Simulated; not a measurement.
Species: C$_{4}$H$_{6}$, charge 0, singlet. C4H6 (SMILES C1C(C1)=C).
B3LYP-D3(BJ)/def2-TZVP minimum from the program:
```xyz
10

C     -0.0001    -0.0010     0.3152
C     -0.0109    -0.7656    -0.9306
C      0.0114     0.7712    -0.9260
C     -0.0005    -0.0049     1.6307
H     -0.9288    -1.2554    -1.2350
H      0.8927    -1.2818    -1.2345
H      0.9296     1.2628    -1.2268
H     -0.8919     1.2893    -1.2273
H     -0.0141    -0.9321     2.1913
H      0.0127     0.9188     2.1969
```
Charge 0, spin multiplicity 1.

Wanted: atomisation energy (electronic, to ground-state atoms), in kcal/mol. Radicals and triplets start from unrestricted determinants; spin-orbit coupling is neglected. CBS(X,Y): correlation extrapolated as X^-3, Hartree-Fock from the larger set. A bracket is a step between two methods taken in the basis named. The functionals are non-relativistic, so their misses hold any scalar relativity. Double hybrids freeze cores in their MP2 part. '+ core + X2C': CCSD(T) terms for core correlation (cc-pwCVTZ) and scalar relativity (cc-pVTZ-DK). Where a partner has so few electrons that a lower coupled-cluster level is exact, that level stands in.

CCSD(T)/CBS(cc-pVTZ,cc-pVQZ) + [CCSDT(Q) - CCSD(T)]/cc-pVDZ + core + X2C gives 994.1 kcal/mol.

How far off this value is PBE/def2-TZVPD, in which direction, and which of these levels come nearer: r2SCAN/def2-TZVPD, B3LYP/def2-TZVPD, PBE0/def2-TZVPD, wB97M-V/def2-TZVPD, B2PLYP/def2-TZVPD, CCSD(T)/CBS(cc-pVTZ,cc-pVQZ) + core + X2C?

PBE gives 1017.9 kcal/mol, 23.8 kcal/mol above it. Differences of the others: r2SCAN/def2-TZVPD 2.0; B3LYP/def2-TZVPD -5.8; PBE0/def2-TZVPD 8.2; wB97M-V/def2-TZVPD 0.7; B2PLYP/def2-TZVPD -12.1; CCSD(T)/CBS(cc-pVTZ,cc-pVQZ) + core + X2C -0.5 kcal/mol. Nearer than PBE: r2SCAN/def2-TZVPD, B3LYP/def2-TZVPD, PBE0/def2-TZVPD, wB97M-V/def2-TZVPD, B2PLYP/def2-TZVPD, CCSD(T)/CBS(cc-pVTZ,cc-pVQZ) + core + X2C.
